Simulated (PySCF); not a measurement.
Unrelated species, one level of theory. Method used: PySCF 2.14.0, density-fitted response routines, TDDFT CAM-B3LYP/def2-SVPD, vertical, gas phase, core orbitals frozen in the response. Geometries: GFN2-xTB; one conformer of each isolated species. Triplets are in the Tamm–Dancoff approximation.

**Question.** Rank by computed HOMO energy, lowest first.
A. `C=C=C=C(C)C(=O)O`
B. `C=C/P=P\C(=C)C`
C. `CC(=O)C(C)C`
D. `C=CC(C)(C)O`
E. `C#CCO`
F. `Cc1occp1`

**Answer.** E (-9.16 eV), D (-8.95 eV), C (-8.64 eV), A (-8.42 eV), B (-8.23 eV), F (-7.75 eV).

```json
{"SMILES": "C#CCO", "HOMO (eV)": "-9.16", "f (S1)": "0.000", "gap (eV)": "9.99", "α (au)": "40.0", "S1 (eV)": "6.21", "S1 mainly": "H→L (57%)"}
{"SMILES": "C=CC(C)(C)O", "HOMO (eV)": "-8.95", "f (S1)": "0.045", "gap (eV)": "10.12", "α (au)": "66.5", "S1 (eV)": "7.13", "S1 mainly": "H→L (68%)"}
{"SMILES": "CC(=O)C(C)C", "HOMO (eV)": "-8.64", "f (S1)": "0.000", "gap (eV)": "9.43", "α (au)": "63.4", "S1 (eV)": "4.50", "S1 mainly": "H→L (94%)"}
{"SMILES": "C=C=C=C(C)C(=O)O", "HOMO (eV)": "-8.42", "f (S1)": "0.000", "gap (eV)": "7.01", "α (au)": "94.5", "S1 (eV)": "3.69", "S1 mainly": "H-1→L (95%)"}
{"SMILES": "C=C/P=P\\C(=C)C", "HOMO (eV)": "-8.23", "f (S1)": "0.001", "gap (eV)": "6.77", "α (au)": "111.5", "S1 (eV)": "3.24", "S1 mainly": "H→L (96%)"}
{"SMILES": "Cc1occp1", "HOMO (eV)": "-7.75", "f (S1)": "0.151", "gap (eV)": "8.13", "α (au)": "72.0", "S1 (eV)": "5.30", "S1 mainly": "H→L (94%)"}
```

H and L stand for HOMO and LUMO.

- `C#CCO`: Löwdin shares by element: HOMO carbon 72%, oxygen 14%; LUMO oxygen 30%, carbon 29% or more, hydrogen 17% or more (atoms not listed hold the other 25%).
- `C=CC(C)(C)O`: Löwdin shares by element: HOMO carbon 73% or more, oxygen 6% (atoms not listed hold the other 21%); LUMO carbon 25% or more, oxygen 14%, hydrogen 10% or more (atoms not listed hold the other 52%).
- `CC(=O)C(C)C`: S1 has the pattern of n→π* at C=O.
- `C=C=C=C(C)C(=O)O`: Löwdin shares by element: HOMO carbon 78% or more (atoms not listed hold the other 22%); LUMO carbon 69% or more (atoms not listed hold the other 31%).
- `C=C/P=P\C(=C)C`: Löwdin shares by element: HOMO phosphorus 54%, carbon 24% or more (atoms not listed hold the other 21%); LUMO phosphorus 78%, carbon 12% or more.
- `Cc1occp1`: Löwdin shares by element: HOMO carbon 56% or more, phosphorus 27% (atoms not listed hold the other 18%); LUMO carbon 36% or more, phosphorus 34%, oxygen 14% (atoms not listed hold the other 15%).

Run times: 6 timed runs behind this (TDDFT CAM-B3LYP/def2-SVPD; inputs of 8 to 16 atoms) needed 7.5 s to 2.2 min of wall time each (median 50 s), on one thread of Arm Neoverse N1 or Arm Neoverse V2 (where recorded). Some hosts were shared with other jobs.
